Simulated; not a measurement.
input.yaml

```yaml
crystal:
  periodic: [false, false, false]
  atoms:
    - { symbol: Al, position_ang: [0.0, 0.0, 0.0] }
    - { symbol: "N", position_ang: [1.379, 0.0, 1.6102] }
    - { symbol: H, position_ang: [0.502, -0.2713, 2.1402] }
    - { symbol: H, position_ang: [2.256, 0.2713, 2.1402] }
    - { symbol: H, position_ang: [1.7491, 0.0, 0.1958] }
    - { symbol: H, position_ang: [-1.351, 0.0, -0.78] }
basis:
  gaussian: { orbitals: "6-31G*" }
hamiltonian:
  xc: b3lyp
relax:
  f_tol: 0.15
  max_steps: 25
  restrain:
    - { distance: [1, 4], at: 2.26, k: 30.0 }
    - { distance: [0, 1], at: 1.92, k: 30.0 }
    - { distance: [0, 4], at: 1.56, k: 30.0 }
```

Command:

```bash
$ dft run input.yaml --threads 1 --pin off --max-ram 2048MiB --backend cpu --events-out ev --progress --plain --runs-dir out
```

Hardware: 1 thread of Intel(R) Xeon(R) 6975P-C (Granite Rapids) (shared host).

Roughly how long does this run take, and how much memory?

6.2 s, with a peak of 0.12 GiB, for 8 ionic steps.
